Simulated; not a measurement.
## Band gap of Si (P6₃/mmc, No. 194; start mp-165; another form than the element's usual one) at several levels of theory

No measured value is used here.

| level (code) | value (eV) | cell (Å³/atom) |
|---|---|---|
| LDA | 0.27 | 19.68 |
| PBEsol | 0.29 | 20.03 |
| HSE06 | 0.95 (indirect) | 20.03 |
| PBE0 | 1.60 (indirect) | 20.03 |
| r²SCAN0 | 1.67 (indirect) | 20.03 |
| G0W0@HSE06 | 1.22 ± 0.03 (indirect) | 20.06 |
| G0W0@HSE06+SOC | 1.21 ± 0.03 | 20.06 |
| G0W0@PBEsol | 0.95 ± 0.001 (indirect) | 20.06 |
| G0W0@PBEsol+SOC | 0.93 ± 0.001 | 20.05 |

Computed values are for a static lattice.  A ± on a computed value is a rough bar: the spread of its extrapolation, a floor set from checks against published values, or a statistical error. The ± 0.001 of the G0W0@PBEsol rows covers only the fit to the complete basis and the last step in k mesh, which left the mesh along c unchanged, so these gaps are less certain than it suggests. LDA, PBEsol: the gap is read on the k mesh or supercell of the run alone and can be too large. LDA, PBEsol: the relaxation could not lower the start's symmetry, so the cell can be a saddle point above a distorted one. G0W0@HSE06, G0W0@HSE06+SOC: GW on a hybrid start was not checked against another program. Values are at the PBEsol cell; LDA at the level's own equilibrium cell; PBEsol at the level's own relaxed cell. Cutoffs and k meshes differ between the levels. The program's density-functional and Hartree–Fock values are scalar-relativistic unless marked +SOC, with PAW data made under PBE.

A start named mp-… is a Materials Project structure, which can be a computed phase never made.

The program is a first-principles code.
